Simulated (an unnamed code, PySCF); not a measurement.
System: H2Si, triplet (an excited state: the ground state is a singlet): symmetric bend, bond length relaxed. Scanned: H-Si-H angle. Other coordinates (Si-H bond length) were minimised at PBE0/def2-TZVP.

- MP2/cc-pVDZ = MP2 on UHF/cc-pVDZ, frozen core in the unnamed code
- UHF/LANL2DZ = unrestricted Hartree-Fock/LANL2DZ, with its core potentials past Ne in PySCF
- CCSDT(Q)/cc-pVDZ = unnamed code with CCSDT(Q) on UHF/cc-pVDZ, frozen core

Energies in mEh, each method relative to its own lowest point.

```
a / °   MP2/cc-pVDZ  UHF/LANL2DZ  CCSDT(Q)/cc-pVDZ
------  -----------  -----------  ----------------
171.64         37.8            …              35.1
165.82         32.2         27.5              30.2
156.48         22.1         20.1              20.9
146.01         12.1         11.4              11.4
141.26          8.4          7.9               7.9
131.41          2.6          2.5               2.5
122.26          0.0          0.0               0.0
114.59          0.0            …               0.0
109.95          1.1            …               1.1
102             5.0          5.4               4.8
91.97          13.8         14.7              13.2
85.04          22.7         24.1              21.8
75.11          40.0         42.5              38.4
66.93          58.3         62.2              55.9
```

### Question
Complete the blanks.

### Answer

- 171.64, UHF/LANL2DZ: 31.0
- 114.59, UHF/LANL2DZ: 0.1
- 109.95, UHF/LANL2DZ: 1.3

The scan ran from 180.0 to 60.0; beyond the range shown the relaxed coordinates jump or full CI changes its symmetry label.
